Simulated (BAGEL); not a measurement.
# triplet C4H8O at 4 levels

Aim: a comparison of 4 runs (UHF/3-21G, ROHF/6-31G*, UHF/6-31G*, ROHF/cc-pVDZ) of triplet C4H8O. 

The calculation is run with BAGEL 1.2.2.

### 1 Starting point

The species is C4H8O (13 atoms), meant as a triplet with charge 0. SMILES of the parent species: `CC(C)C=O`. The coordinates come from a PBE0-D4/def2-TZVP relaxation. This is one conformer, not always the lowest. That shape belongs to the parent species and isn't relaxed for this state.

Bond lengths: C1–C2 1.528 Å, C2–C3 1.515 Å, C2–C4 1.505 Å, C4–O5 1.200 Å, C1–H6 1.091 Å, C1–H7 1.093 Å, C1–H8 1.093 Å, C2–H9 1.101 Å, C3–H10 1.092 Å, C3–H11 1.091 Å, C3–H12 1.092 Å, C4–H13 1.114 Å. Some angles: C1–C2–C3 113.1°, C1–C2–C4 109.0°, C3–C2–C4 112.4°, C2–C4–O5 125.4°, C1–C2–H9 107.4°, C3–C2–H9 109.8°, C4–C2–H9 104.7°, C2–C1–H6 110.5°, C2–C1–H7 111.7°, C2–C1–H8 110.7°.

### 2 A single-point energy at UHF/3-21G (density fitting with cc-pvqz-jkfit) (run 1)

Input file calc.json:

```json
{ "bagel" : [

{
  "title" : "molecule",
  "basis" : "3-21g",
  "df_basis" : "cc-pvqz-jkfit",
  "angstrom" : "true",
  "geometry" : [
    { "atom" : "C", "xyz" : [   -1.381890,   -0.060120,    0.178630 ] },
    { "atom" : "C", "xyz" : [    0.126100,   -0.300370,    0.217550 ] },
    { "atom" : "C", "xyz" : [    0.759150,   -0.327380,   -1.158660 ] },
    { "atom" : "C", "xyz" : [    0.762740,    0.720380,    1.121830 ] },
    { "atom" : "O", "xyz" : [    1.669920,    1.445690,    0.821110 ] },
    { "atom" : "H", "xyz" : [   -1.882400,   -0.862960,   -0.365580 ] },
    { "atom" : "H", "xyz" : [   -1.810770,   -0.017890,    1.183180 ] },
    { "atom" : "H", "xyz" : [   -1.609660,    0.881990,   -0.326920 ] },
    { "atom" : "H", "xyz" : [    0.292210,   -1.264100,    0.723450 ] },
    { "atom" : "H", "xyz" : [    0.607690,    0.625740,   -1.670150 ] },
    { "atom" : "H", "xyz" : [    1.835080,   -0.495170,   -1.096120 ] },
    { "atom" : "H", "xyz" : [    0.317130,   -1.117560,   -1.769110 ] },
    { "atom" : "H", "xyz" : [    0.314690,    0.771760,    2.140810 ] }
  ]
},
{
  "title" : "uhf",
  "nopen" : 2
},
{
  "title" : "print",
  "file" : "orbitals.molden",
  "orbitals" : "true"
}

]}
```

Run with:

```
BAGEL_NUM_THREADS=1 BAGEL calc.json > calc.out
```

The program printed:

```text
* using 1 threads per process

  ===============================================================
  ===============================================================

  *** Geometry ***

  { "atom" : "C", "xyz" : [     -2.611394,     -0.113610,      0.337562 ] },
  { "atom" : "C", "xyz" : [      0.238294,     -0.567617,      0.411110 ] },
  { "atom" : "C", "xyz" : [      1.434586,     -0.618659,     -2.189550 ] },
  { "atom" : "C", "xyz" : [      1.441370,      1.361321,      2.119951 ] },
  { "atom" : "O", "xyz" : [      3.155691,      2.731958,      1.551673 ] },
  { "atom" : "H", "xyz" : [     -3.557220,     -1.630758,     -0.690846 ] },
[... 5 lines of this table left out ...]
  { "atom" : "H", "xyz" : [      0.599289,     -2.111882,     -3.343133 ] },
  { "atom" : "H", "xyz" : [      0.594678,      1.458415,      4.045545 ] },

  Number of auxiliary basis functions:      938

  Since a DF basis is specified, we compute 2- and 3-index integrals:
    o Being stored without compression. Storage requirement is 0.028 GB

  Number of basis functions:       61
  Number of electrons      :       40

    * METHOD: MOLECULE                             1.60

  *** Open-shell HF ***

  === Nuclear Repulsion ===
   177.8718101768

      * DIIS with orbital gradients will be used.

  === UHF iteration (3-21g) ===
      0       -229.36817189          0.04016059           0.34
      1       -229.50761555          0.02629600           0.34
      2       -229.55382423          0.01658161           0.34
      3       -229.58005755          0.00409033           0.34
      4       -229.58887286          0.00188975           0.34
      5       -229.59077835          0.00075811           0.34
[... 19 lines of this table left out ...]
     25       -229.59122633          0.00000001           0.34
     26       -229.59122633          0.00000001           0.34
    * SCF iteration converged.

    * S^2 (UHF) is 2.0110

    * Permanent dipole moment:
           (    0.458093,     0.404470,    -0.054931) a.u.

    * METHOD: UHF                                  9.47

    * METHOD: PRINT                                0.01

  ===============================================================
```

Wall time 11 s (1 thread of Arm Neoverse N1, shared host); peak memory 0.14 GiB.

### 3 The energy at ROHF/6-31G(d) (density fitting with cc-pvqz-jkfit, spherical functions) (run 2)

Input file hf.json:

```json
{ "bagel" : [

{
  "title" : "molecule",
  "basis" : "6-31gs.json",
  "df_basis" : "cc-pvqz-jkfit",
  "angstrom" : "true",
  "geometry" : [
    { "atom" : "C", "xyz" : [      -1.381890,      -0.060120,       0.178630 ] },
    { "atom" : "C", "xyz" : [       0.126100,      -0.300370,       0.217550 ] },
    { "atom" : "C", "xyz" : [       0.759150,      -0.327380,      -1.158660 ] },
    { "atom" : "C", "xyz" : [       0.762740,       0.720380,       1.121830 ] },
    { "atom" : "O", "xyz" : [       1.669920,       1.445690,       0.821110 ] },
    { "atom" : "H", "xyz" : [      -1.882400,      -0.862960,      -0.365580 ] },
    { "atom" : "H", "xyz" : [      -1.810770,      -0.017890,       1.183180 ] },
    { "atom" : "H", "xyz" : [      -1.609660,       0.881990,      -0.326920 ] },
    { "atom" : "H", "xyz" : [       0.292210,      -1.264100,       0.723450 ] },
    { "atom" : "H", "xyz" : [       0.607690,       0.625740,      -1.670150 ] },
    { "atom" : "H", "xyz" : [       1.835080,      -0.495170,      -1.096120 ] },
    { "atom" : "H", "xyz" : [       0.317130,      -1.117560,      -1.769110 ] },
    { "atom" : "H", "xyz" : [       0.314690,       0.771760,       2.140810 ] }
  ]
},

{
  "title" : "rohf",
  "nopen" : 2
},

{
  "title" : "print",
  "file" : "orbitals.molden",
  "orbitals" : "true"
}

]}
```

The basis set 6-31G* is read from a file made from the Basis Set Exchange's data (not shown).

Run with:

```
BAGEL_NUM_THREADS=1 BAGEL hf.json > hf.out
```

The program printed:

```text
* using 1 threads per process

  ===============================================================
  ===============================================================

  *** Geometry ***

  { "atom" : "C", "xyz" : [     -2.611394,     -0.113610,      0.337562 ] },
  { "atom" : "C", "xyz" : [      0.238294,     -0.567617,      0.411110 ] },
  { "atom" : "C", "xyz" : [      1.434586,     -0.618659,     -2.189550 ] },
  { "atom" : "C", "xyz" : [      1.441370,      1.361321,      2.119951 ] },
  { "atom" : "O", "xyz" : [      3.155691,      2.731958,      1.551673 ] },
  { "atom" : "H", "xyz" : [     -3.557220,     -1.630758,     -0.690846 ] },
[... 5 lines of this table left out ...]
  { "atom" : "H", "xyz" : [      0.599289,     -2.111882,     -3.343133 ] },
  { "atom" : "H", "xyz" : [      0.594678,      1.458415,      4.045545 ] },

  Number of auxiliary basis functions:      938

  Since a DF basis is specified, we compute 2- and 3-index integrals:
    o Being stored without compression. Storage requirement is 0.055 GB

  Number of basis functions:       86
  Number of electrons      :       40

    * METHOD: MOLECULE                             1.81

  *** Open-shell HF ***

  === Nuclear Repulsion ===
   177.8718101768

      * DIIS with orbital gradients will be used.

  === ROHF iteration (6-31gs.json) ===
      0       -230.56127402          0.03574015           0.50
      1       -230.72083324          0.02701807           0.50
      2       -230.77491911          0.01987307           0.50
      3       -230.84175568          0.00414754           0.50
      4       -230.85184000          0.00264628           0.50
      5       -230.85873545          0.00135047           0.50
[... 17 lines of this table left out ...]
     23       -230.86158258          0.00000001           0.50
     24       -230.86158258          0.00000001           0.50
    * SCF iteration converged.

    * S^2 (ROHF) is 2.0000

    * Permanent dipole moment:
           (    0.385898,     0.357263,    -0.058130) a.u.

    * METHOD: ROHF                                13.08

    * METHOD: PRINT                                0.03

  ===============================================================
```

It took 15 s on 1 thread of Arm Neoverse N1, shared host; peak memory 0.2 GiB.

Run 3 isn't shown in full; the table further down has it.

### 4 The energy at ROHF/cc-pVDZ (density fitting with cc-pvqz-jkfit) (run 4)

Input file hf.json:

```json
{ "bagel" : [

{
  "title" : "molecule",
  "basis" : "cc-pvdz.json",
  "df_basis" : "cc-pvqz-jkfit",
  "angstrom" : true,
  "geometry" : [
    { "atom" : "C", "xyz" : [   -1.381890,   -0.060120,    0.178630 ] },
    { "atom" : "C", "xyz" : [    0.126100,   -0.300370,    0.217550 ] },
    { "atom" : "C", "xyz" : [    0.759150,   -0.327380,   -1.158660 ] },
    { "atom" : "C", "xyz" : [    0.762740,    0.720380,    1.121830 ] },
    { "atom" : "O", "xyz" : [    1.669920,    1.445690,    0.821110 ] },
    { "atom" : "H", "xyz" : [   -1.882400,   -0.862960,   -0.365580 ] },
    { "atom" : "H", "xyz" : [   -1.810770,   -0.017890,    1.183180 ] },
    { "atom" : "H", "xyz" : [   -1.609660,    0.881990,   -0.326920 ] },
    { "atom" : "H", "xyz" : [    0.292210,   -1.264100,    0.723450 ] },
    { "atom" : "H", "xyz" : [    0.607690,    0.625740,   -1.670150 ] },
    { "atom" : "H", "xyz" : [    1.835080,   -0.495170,   -1.096120 ] },
    { "atom" : "H", "xyz" : [    0.317130,   -1.117560,   -1.769110 ] },
    { "atom" : "H", "xyz" : [    0.314690,    0.771760,    2.140810 ] }
  ]
},
{ "title" : "rohf", "nopen" : 2 },
{ "title" : "print", "file" : "orbitals.molden", "orbitals" : true }

]}
```

The basis set cc-pVDZ is read from a file made from the Basis Set Exchange's data (not shown).

Run with:

```
BAGEL_NUM_THREADS=1 BAGEL hf.json > hf.out
```

The program printed:

```text
* using 1 threads per process

  ===============================================================
  ===============================================================

  *** Geometry ***

  { "atom" : "C", "xyz" : [     -2.611394,     -0.113610,      0.337562 ] },
  { "atom" : "C", "xyz" : [      0.238294,     -0.567617,      0.411110 ] },
  { "atom" : "C", "xyz" : [      1.434586,     -0.618659,     -2.189550 ] },
  { "atom" : "C", "xyz" : [      1.441370,      1.361321,      2.119951 ] },
  { "atom" : "O", "xyz" : [      3.155691,      2.731958,      1.551673 ] },
  { "atom" : "H", "xyz" : [     -3.557220,     -1.630758,     -0.690846 ] },
[... 5 lines of this table left out ...]
  { "atom" : "H", "xyz" : [      0.599289,     -2.111882,     -3.343133 ] },
  { "atom" : "H", "xyz" : [      0.594678,      1.458415,      4.045545 ] },

  Number of auxiliary basis functions:      938

  Since a DF basis is specified, we compute 2- and 3-index integrals:
    o Being stored without compression. Storage requirement is 0.091 GB

  Number of basis functions:      110
  Number of electrons      :       40

    * METHOD: MOLECULE                             1.96

  *** Open-shell HF ***

  === Nuclear Repulsion ===
   177.8718101768

      * DIIS with orbital gradients will be used.

  === ROHF iteration (cc-pvdz.json) ===
      0       -230.56650625          0.02608301           0.67
      1       -230.75988794          0.01711898           0.68
      2       -230.81268947          0.01169354           0.68
      3       -230.86375174          0.00327425           0.68
      4       -230.87297110          0.00202672           0.68
      5       -230.87959857          0.00114845           0.68
[... 18 lines of this table left out ...]
     24       -230.88280276          0.00000001           0.68
     25       -230.88280276          0.00000000           0.68
    * SCF iteration converged.

    * S^2 (ROHF) is 2.0000

    * Permanent dipole moment:
           (    0.359835,     0.343321,    -0.036571) a.u.

    * METHOD: ROHF                                18.24

    * METHOD: PRINT                                0.04

  ===============================================================
```

It took 20 s on 1 thread of Arm Neoverse N1, shared host; peak memory 0.26 GiB.

### 5 All runs side by side

| run | level | energy (Eh) | dipole moment (D) | ⟨S²⟩ | wall time |
| --- | --- | --- | --- | --- | --- |
| 1 | UHF/3-21G (density fitting with cc-pvqz-jkfit) | -229.591226 | 1.56 | 2.011 | 11 s |
| 2 | ROHF/6-31G* (density fitting with cc-pvqz-jkfit, spherical functions) | -230.861583 | 1.34 | 2.000 | 15 s |
| 3 | UHF/6-31G* (density fitting with cc-pvqz-jkfit, spherical functions) | -230.870785 | 1.35 | 2.016 | 17 s |
| 4 | ROHF/cc-pVDZ (density fitting with cc-pvqz-jkfit) | -230.882803 | 1.27 | 2.000 | 20 s |

### 6 Summary of results

| quantity | value |
| --- | --- |
| run 4: total energy | -230.88280 Eh |
| run 4: dipole moment | 1.27 D |
| run 4: ⟨S²⟩ | 2.000 |

What this shows: The dipole moment (its size) runs from 1.27 D (ROHF/cc-pVDZ) to 1.56 D (UHF/3-21G). The two ends differ in method and basis. All runs together took 64 s, the longest 20 s.
